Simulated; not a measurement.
Born–Oppenheimer molecular dynamics of CO + H2S (5 atoms, charge 0, multiplicity 1). It goes on from the last frame of an earlier run, with new velocities.

Level of theory: RKS PBE-D4/cc-pVDZ.

```yaml
ensemble: NVE (velocity Verlet)
time_step: 1 fs
steps_asked: 166
starting_velocities_drawn_for: 300 K
seed: 3179
```

Frames 10 fs apart, positions in Å, forces in eV/Å.

Velocities at 20 fs (Å/ps):

```
S 0.11 0.51 1.97
H 0.80 -1.54 5.80
H -6.82 -9.02 -24.62
C -0.22 4.32 3.95
O 0.33 -3.60 -5.73
```

```xyz
5
Properties=species:S:1:pos:R:3:forces:R:3 time_fs=20 energy_less_start_eV=0.010 T=275
S 0.552 0.321 -2.433 -1.31 0.10 -0.05
H -0.322 -0.663 -1.946 0.73 0.48 -0.24
H 1.675 -0.322 -2.107 0.57 -0.59 0.30
C -0.042 -0.788 2.982 0.47 -2.45 -0.28
O -0.251 0.311 3.104 -0.47 2.45 0.28
5
Properties=species:S:1:pos:R:3:forces:R:3 time_fs=30 energy_less_start_eV=0.007 T=281
S 0.549 0.329 -2.414 0.10 -0.52 0.19
H -0.226 -0.680 -1.890 0.00 0.26 -0.10
H 1.643 -0.499 -2.300 -0.10 0.26 -0.08
C -0.029 -0.823 3.013 -0.64 3.24 0.10
O -0.258 0.333 3.053 0.64 -3.24 -0.11
5
Properties=species:S:1:pos:R:3:forces:R:3 time_fs=40 energy_less_start_eV=-0.009 T=322
S 0.549 0.331 -2.394 1.20 -0.01 -0.45
H -0.204 -0.622 -1.843 -0.52 -0.61 0.37
H 1.614 -0.574 -2.554 -0.68 0.62 0.09
C -0.028 -0.796 3.046 0.38 -1.85 0.07
O -0.257 0.310 3.000 -0.38 1.85 -0.07
5
Properties=species:S:1:pos:R:3:forces:R:3 time_fs=50 energy_less_start_eV=-0.032 T=379
S 0.552 0.331 -2.373 0.67 0.48 -0.45
H -0.227 -0.589 -1.788 -0.24 -0.61 0.22
H 1.515 -0.564 -2.806 -0.44 0.14 0.24
C -0.022 -0.799 3.076 0.12 -0.54 0.05
O -0.261 0.309 2.949 -0.12 0.54 -0.06
5
Properties=species:S:1:pos:R:3:forces:R:3 time_fs=60 energy_less_start_eV=0.011 T=271
S 0.556 0.337 -2.355 -0.61 -0.20 0.51
H -0.172 -0.681 -1.754 0.15 0.50 -0.13
H 1.293 -0.609 -2.959 0.46 -0.30 -0.38
C -0.013 -0.812 3.110 -0.65 2.90 -0.56
O -0.266 0.316 2.894 0.65 -2.90 0.56
5
Properties=species:S:1:pos:R:3:forces:R:3 time_fs=70 energy_less_start_eV=0.016 T=261
S 0.560 0.337 -2.337 -0.75 -0.16 0.85
H -0.164 -0.668 -1.671 0.47 0.63 -0.44
H 1.135 -0.558 -3.152 0.28 -0.47 -0.40
C -0.015 -0.771 3.132 0.75 -3.22 0.86
O -0.262 0.282 2.848 -0.75 3.22 -0.87
5
Properties=species:S:1:pos:R:3:forces:R:3 time_fs=80 energy_less_start_eV=-0.036 T=388
S 0.564 0.335 -2.317 0.08 -0.03 -0.14
H -0.132 -0.627 -1.632 0.12 -0.04 -0.21
H 0.960 -0.505 -3.337 -0.20 0.07 0.35
C -0.007 -0.780 3.165 -0.31 1.27 -0.45
O -0.267 0.286 2.793 0.31 -1.27 0.44
5
Properties=species:S:1:pos:R:3:forces:R:3 time_fs=90 energy_less_start_eV=0.007 T=284
S 0.569 0.338 -2.297 0.45 -0.08 -1.21
H -0.060 -0.662 -1.683 -0.48 -0.60 0.64
H 0.687 -0.505 -3.417 0.03 0.68 0.58
C -0.003 -0.767 3.193 -0.44 1.72 -0.75
O -0.267 0.273 2.741 0.44 -1.72 0.74
5
Properties=species:S:1:pos:R:3:forces:R:3 time_fs=100 energy_less_start_eV=0.005 T=288
S 0.574 0.334 -2.283 0.26 0.34 -0.53
H -0.024 -0.658 -1.599 -0.25 -0.44 0.22
H 0.473 -0.339 -3.482 -0.01 0.10 0.32
C -0.007 -0.724 3.206 0.84 -3.17 1.66
O -0.262 0.238 2.700 -0.84 3.17 -1.67
5
Properties=species:S:1:pos:R:3:forces:R:3 time_fs=110 energy_less_start_eV=0.004 T=291
S 0.579 0.332 -2.269 0.02 0.01 1.00
H -0.013 -0.693 -1.539 0.22 0.38 -0.45
H 0.254 -0.191 -3.459 -0.24 -0.40 -0.54
C 0.002 -0.730 3.244 -0.63 2.27 -1.41
O -0.267 0.239 2.640 0.63 -2.27 1.41
5
Properties=species:S:1:pos:R:3:forces:R:3 time_fs=120 energy_less_start_eV=-0.020 T=350
S 0.586 0.333 -2.254 -0.31 -0.73 0.84
H -0.009 -0.754 -1.588 0.46 0.75 -0.22
H 0.002 -0.118 -3.379 -0.16 -0.02 -0.60
C -0.001 -0.692 3.258 -0.03 0.10 -0.08
O -0.263 0.209 2.598 0.03 -0.10 0.07
5
Properties=species:S:1:pos:R:3:forces:R:3 time_fs=130 energy_less_start_eV=-0.024 T=358
S 0.588 0.327 -2.241 -0.15 0.02 -0.32
H 0.081 -0.725 -1.532 -0.07 -0.01 -0.11
H -0.195 0.072 -3.355 0.22 -0.01 0.44
C -0.004 -0.656 3.268 0.56 -1.85 1.57
O -0.258 0.179 2.557 -0.56 1.85 -1.58
```

Of the whole run (166 fs, mean temperature of the second half 311 K): The conserved energy stayed within 0.46 meV per atom of its start (net change -0.13 meV per atom), so the integration is sound. A run of 0.17 ps of so small a system gives no equilibrium averages.

The run took 68 s on 1 thread of AMD EPYC 7B13 (Zen 3), with other jobs on the host, peak memory 0.099 GiB.
